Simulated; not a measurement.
One change: `CCSC=O` becomes `C=CSC=O`.

PBE0-D4/def2-TZVP geometries, multiplicity 1. Each molecule was computed in one conformer, which needn't be the lowest.

```tsv
property	`CCSC=O`
HOMO–LUMO gap (B3LYP/def2-TZVPP) / eV	6.27
HOMO energy (PBE0/def2-TZVPP) / eV	-7.52
HOMO energy (B3LYP/def2-TZVPP) / eV	-7.30
LUMO energy (B3LYP/def2-TZVPP) / eV	-1.03
HOMO energy (ωB97M-V/def2-TZVPP) / eV	-9.66
size of the dipole moment (PBE/def2-TZVPP) / D	1.64
```

Question: What does the change do to each property? (Best estimate.)

Answer: the program gave:
```json
{"property": "HOMO–LUMO gap (B3LYP/def2-TZVPP) / eV", "`C=CSC=O`": "5.45", "shift": "-0.82"}
{"property": "HOMO energy (PBE0/def2-TZVPP) / eV", "`C=CSC=O`": "-7.12", "shift": "0.40"}
{"property": "HOMO energy (B3LYP/def2-TZVPP) / eV", "`C=CSC=O`": "-6.91", "shift": "0.39"}
{"property": "LUMO energy (B3LYP/def2-TZVPP) / eV", "`C=CSC=O`": "-1.46", "shift": "-0.43"}
{"property": "HOMO energy (ωB97M-V/def2-TZVPP) / eV", "`C=CSC=O`": "-9.17", "shift": "0.49"}
{"property": "size of the dipole moment (PBE/def2-TZVPP) / D", "`C=CSC=O`": "1.53", "shift": "-0.11"}
```

With PBE0 the HOMO rises by 0.40 eV and the LUMO falls by 0.46 eV, so the gap narrows by about 0.86 eV. PBE moves the HOMO by 0.10 eV and ωB97M-V by 0.49 eV. The zero-point energy changes by -62.2 kJ/mol with -6 modes. Dipoles are sizes alone; their direction can turn.

B3LYP here is the variant with VWN-RPA as its local correlation; programs differ in this.

Positive LUMOs are unbound, so they and the gaps depend on the basis.

Wall-clock times of runs on species here (9 to 11 atoms): PBE0-D4/def2-TZVPP single point (2 runs), 2.5 to 4.4 s each; B97M-V/def2-TZVPP single point (2 runs), 8 to 15 s each; wB97M-V/def2-TZVPP single point (2 runs), 9 to 17 s each; PBE0-D4/def2-TZVP relaxation (2 runs), 24 to 41 s each; PBE0-D4/def2-TZVP vibrational analysis (2 runs), 2 to 3.2 min each. They ran on 2 to 4 threads of Arm Neoverse V1 or Arm Neoverse V2. The hosts were shared, and the program was a development build.
